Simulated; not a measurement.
**Molecular dynamics of FH$_{3}$OSi**

The input (input.yaml):

```yaml
crystal:
  periodic: [false, false, false]
  atoms:
    - { symbol: Si, position_ang: [0.036721, -0.031022, 0.043578] }
    - { symbol: F, position_ang: [0.161834, 0.145958, 1.669125] }
    - { symbol: H, position_ang: [1.402518, 0.007809, -0.546045] }
    - { symbol: H, position_ang: [-0.8486, 1.0826, -0.427273] }
    - { symbol: O, position_ang: [-0.58175, -1.530882, -0.341948] }
    - { symbol: H, position_ang: [-1.518823, -1.690463, -0.126336] }
basis:
  gaussian: { orbitals: def2-SVP }
hamiltonian:
  xc: blyp
  dispersion: d4
md:
  timestep: 0.25
  n_steps: 150
  ensemble: nve
  temperature: 1500.0
  initial_velocities: maxwell_boltzmann
  seed: 674888
```

Launched with:

```bash
$ dft run input.yaml --threads 1 --pin off --max-ram 2048MiB --backend cpu --events-out ev --progress --plain --runs-dir out
```

It starts from a relaxed structure.

Output, in part (step lines, the closing report, with atoms numbered from 0):

```
md step     0: t =     0.00 fs  T =  1500.0 K  F+E_penalty+E_count = -12685.98007380 eV  E_kin = 0.775560 eV  conserved = -12685.20451381 eV  (25 SCF iters)
md step    33: t =     8.25 fs  T =   194.9 K  F+E_penalty+E_count = -12685.30487140 eV  E_kin = 0.100747 eV  conserved = -12685.20412443 eV  (28 SCF iters)
md step    34: t =     8.50 fs  T =   176.4 K  F+E_penalty+E_count = -12685.29534598 eV  E_kin = 0.091229 eV  conserved = -12685.20411690 eV  (28 SCF iters)
md step    35: t =     8.75 fs  T =   162.7 K  F+E_penalty+E_count = -12685.28824113 eV  E_kin = 0.084130 eV  conserved = -12685.20411067 eV  (27 SCF iters)
md step    36: t =     9.00 fs  T =   153.9 K  F+E_penalty+E_count = -12685.28365723 eV  E_kin = 0.079552 eV  conserved = -12685.20410552 eV  (28 SCF iters)
md step    37: t =     9.25 fs  T =   150.0 K  F+E_penalty+E_count = -12685.28167457 eV  E_kin = 0.077573 eV  conserved = -12685.20410192 eV  (29 SCF iters)
md step    38: t =     9.50 fs  T =   151.3 K  F+E_penalty+E_count = -12685.28235109 eV  E_kin = 0.078251 eV  conserved = -12685.20409985 eV  (23 SCF iters)
md step    39: t =     9.75 fs  T =   157.9 K  F+E_penalty+E_count = -12685.28572133 eV  E_kin = 0.081622 eV  conserved = -12685.20409939 eV  (23 SCF iters)
[... lines left out ...]
Total energy: -12685.58733904 eV, -466.1867361099 hartree
Atom 0 at     0.081505    -0.006813     0.041500 Å, force    -0.790551    -0.397869    -2.676905 eV/Å
Atom 1 at     0.128786     0.092076     1.641667 Å, force     0.354177     0.338431     1.141099 eV/Å
Atom 2 at     1.454608     0.217480    -0.677456 Å, force    -0.863162    -0.284610     0.728757 eV/Å
Atom 3 at    -1.024497     0.872992    -0.536665 Å, force     0.656060     0.471123     0.462558 eV/Å
Atom 4 at    -0.629891    -1.513452    -0.325507 Å, force     0.643233     0.279646     0.782370 eV/Å
Atom 5 at    -1.255813    -1.626139     0.428925 Å, force     0.000243    -0.406720    -0.437879 eV/Å
Dipole moment:    -0.037131     0.094268     0.079629 e Å
```

The steps, from the saved trajectory:

```json
{"time (fs)": "0", "T (K)": "1500", "potential energy less start (eV)": "0.000", "conserved less start (meV/atom)": "0.00"}
{"time (fs)": "1.25", "T (K)": "1415", "potential energy less start (eV)": "0.044", "conserved less start (meV/atom)": "0.01"}
{"time (fs)": "2.5", "T (K)": "1208", "potential energy less start (eV)": "0.151", "conserved less start (meV/atom)": "0.03"}
{"time (fs)": "3.75", "T (K)": "962", "potential energy less start (eV)": "0.278", "conserved less start (meV/atom)": "0.04"}
{"time (fs)": "5", "T (K)": "714", "potential energy less start (eV)": "0.406", "conserved less start (meV/atom)": "0.04"}
{"time (fs)": "6.25", "T (K)": "475", "potential energy less start (eV)": "0.530", "conserved less start (meV/atom)": "0.05"}
{"time (fs)": "7.5", "T (K)": "276", "potential energy less start (eV)": "0.633", "conserved less start (meV/atom)": "0.06"}
{"time (fs)": "8.75", "T (K)": "163", "potential energy less start (eV)": "0.692", "conserved less start (meV/atom)": "0.07"}
{"time (fs)": "10", "T (K)": "170", "potential energy less start (eV)": "0.688", "conserved less start (meV/atom)": "0.07"}
{"time (fs)": "11.25", "T (K)": "303", "potential energy less start (eV)": "0.619", "conserved less start (meV/atom)": "0.06"}
{"time (fs)": "12.5", "T (K)": "533", "potential energy less start (eV)": "0.500", "conserved less start (meV/atom)": "0.05"}
{"time (fs)": "13.75", "T (K)": "794", "potential energy less start (eV)": "0.365", "conserved less start (meV/atom)": "0.03"}
{"time (fs)": "15", "T (K)": "1016", "potential energy less start (eV)": "0.250", "conserved less start (meV/atom)": "0.02"}
{"time (fs)": "16.25", "T (K)": "1164", "potential energy less start (eV)": "0.174", "conserved less start (meV/atom)": "0.03"}
{"time (fs)": "17.5", "T (K)": "1232", "potential energy less start (eV)": "0.139", "conserved less start (meV/atom)": "0.02"}
{"time (fs)": "18.75", "T (K)": "1211", "potential energy less start (eV)": "0.149", "conserved less start (meV/atom)": "0.02"}
{"time (fs)": "20", "T (K)": "1095", "potential energy less start (eV)": "0.210", "conserved less start (meV/atom)": "0.02"}
{"time (fs)": "21.25", "T (K)": "903", "potential energy less start (eV)": "0.309", "conserved less start (meV/atom)": "0.03"}
{"time (fs)": "22.5", "T (K)": "680", "potential energy less start (eV)": "0.424", "conserved less start (meV/atom)": "0.05"}
{"time (fs)": "23.75", "T (K)": "486", "potential energy less start (eV)": "0.525", "conserved less start (meV/atom)": "0.06"}
{"time (fs)": "25", "T (K)": "375", "potential energy less start (eV)": "0.582", "conserved less start (meV/atom)": "0.07"}
{"time (fs)": "26.25", "T (K)": "372", "potential energy less start (eV)": "0.584", "conserved less start (meV/atom)": "0.06"}
{"time (fs)": "27.5", "T (K)": "453", "potential energy less start (eV)": "0.542", "conserved less start (meV/atom)": "0.05"}
{"time (fs)": "28.75", "T (K)": "568", "potential energy less start (eV)": "0.482", "conserved less start (meV/atom)": "0.04"}
{"time (fs)": "30", "T (K)": "685", "potential energy less start (eV)": "0.422", "conserved less start (meV/atom)": "0.04"}
{"time (fs)": "31.25", "T (K)": "803", "potential energy less start (eV)": "0.361", "conserved less start (meV/atom)": "0.04"}
{"time (fs)": "32.5", "T (K)": "935", "potential energy less start (eV)": "0.292", "conserved less start (meV/atom)": "0.04"}
{"time (fs)": "33.75", "T (K)": "1050", "potential energy less start (eV)": "0.233", "conserved less start (meV/atom)": "0.02"}
{"time (fs)": "35", "T (K)": "1071", "potential energy less start (eV)": "0.222", "conserved less start (meV/atom)": "0.01"}
{"time (fs)": "36.25", "T (K)": "956", "potential energy less start (eV)": "0.281", "conserved less start (meV/atom)": "0.02"}
{"time (fs)": "37.5", "T (K)": "740", "potential energy less start (eV)": "0.393", "conserved less start (meV/atom)": "0.04"}
```

All steps were run. The conserved energy stayed within 0.07 meV per atom of its start (net change 0.036 meV per atom), so the integration is sound. A run of 0.037 ps of so small a system gives no equilibrium averages.

The same pairs are bonded in the first frame and the last. Pairs count as bonded within 1.25 times the sum of covalent radii (0.12 Å more for H–H).

Last frame:

```xyz
6
Properties=species:S:1:pos:R:3
Si 0.082 -0.007 0.042
F 0.129 0.092 1.642
H 1.455 0.217 -0.677
H -1.024 0.873 -0.537
O -0.630 -1.514 -0.326
H -1.256 -1.626 0.429
```

The run took 62 s on 1 thread of AMD EPYC 9R45 96-Core Processor (Zen 5) (shared host), peak memory 0.11 GiB.
